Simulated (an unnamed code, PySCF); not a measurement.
For zinc-blende AlN (metastable phase), PBEsol (unnamed code, plane waves, PAW) gives:

- equilibrium lattice constant a = 4.378 Å
- bulk modulus = 200 GPa
- cohesive energy = 6.07 eV/atom

Problem. What does CCSD(T) in PySCF (local natural orbitals with an MP2 correction, GTH pseudopotentials plus an all-electron correction by MP2, Gaussian bases, extrapolated in k-mesh and basis) give for the same quantities?

Solution. 
- lattice constant a: 4.383 Å (grows by 0.1 %)
- bulk modulus: 207 GPa (grows by 3.5 %)
- cohesive energy: 5.92 eV/atom (falls by 0.15 eV/atom)

Changes are worked out from the printed values.

Unless a cell is named, each level is at its own relaxed cell (PBEsol 10.49, CCSD(T) 10.52 Å³/atom).

The unnamed code's density-functional and Hartree–Fock values are scalar-relativistic unless marked +SOC, with PAW data made under PBE.
